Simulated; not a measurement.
Anatase TiO2 (metastable phase) was calculated with dielectric-dependent PBE hybrid (plane waves, PAW).

Run with plane-wave cutoff 460 eV, 8×8×8 k mesh, Fermi–Dirac smearing 0.01 eV, no spin polarisation, exact-exchange fraction 0.151 as found, scalar-relativistic PAW data made under PBE.

Cell (measured lattice):

```xyz
6
Lattice="-1.8921 -1.8921 4.7573 1.8921 1.8921 4.7573 -1.8921 1.8921 -4.7573" Properties=species:S:1:pos:R:3 pbc="T T T"
Ti    -1.8921     0.0000     2.3786
Ti     0.0000     0.0000     0.0000
O     -1.8921     0.0000     0.3987
O      0.0000     0.0000     7.5346
O      0.0000     0.0000     1.9800
O     -1.8921     0.0000     4.3586
```

Problem. Predict the band gap, smallest direct gap on the k points sampled and Γ–Γ gap.

Solution. 
* **band gap**: 3.43 eV (indirect)
* **smallest direct gap on the k points sampled**: 3.79 eV
* **Γ–Γ gap**: 3.92 eV

Note: cell and atoms aren't relaxed at this level (largest force component 0.06 eV/Å, pressure 0.6 GPa).

The computed numbers hold no vibrational or temperature effects.
